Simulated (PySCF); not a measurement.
**Calibrating a computed gas-phase acidity (ΔG)**

Energies: ωB97X-D3(BJ)/ma-def2-TZVP (PySCF, density fitting, integration grid level 2) on PBE0-D3(BJ)/ma-def2-SVP structures. Thermal corrections: PBE0-D3(BJ)/ma-def2-SVP frequencies, unscaled, ideal gas at 298.15 K and 1 bar, quasi-RRHO entropy.

| molecule | computed / kJ/mol | measured / kJ/mol |
| --- | --- | --- |
| hydrogen cyanide, `C#N` (CHN) | 1434 | 1436 |
| acrylonitrile, `C=CC#N` (C3H3N) | 1540 | ? |
| isobutyronitrile, `CC(C)C#N` (C4H7N) | 1553 | 1539 |
| N-methylmethanimine, `C=NC` (C2H5N) | 1608 | 1582 |
| N-ethylmethylamine, `CCNC` (C3H9N) | 1631 | 1621 |
| ethanamine, `CCN` (C2H7N) | 1652 | 1639 |

Task: Fit a straight line to the complete rows and predict the measured value of acrylonitrile, `C=CC#N` (C3H3N).

Result: measured = 109.5 + 0.9228·computed (5 points, rms 7 kJ/mol, correlation 0.996). At 1540 this gives 1531 kJ/mol; the measured value is 1528 kJ/mol, so the fit is off by 3.

Measured values: NIST Chemistry WebBook, evaluated or the median of agreeing entries.

N-methylmethanimine: the gap is larger than usual, and may come from another state, site, conformer or species, from the functional or basis, or from an outlying measurement.

(acrylonitrile) Hardware: 1 thread of Arm Neoverse N1, shared with other jobs. Command: `OMP_NUM_THREADS=1 python redox_run.py task.json out`. Structures, frequencies and single points: 4.2 min.
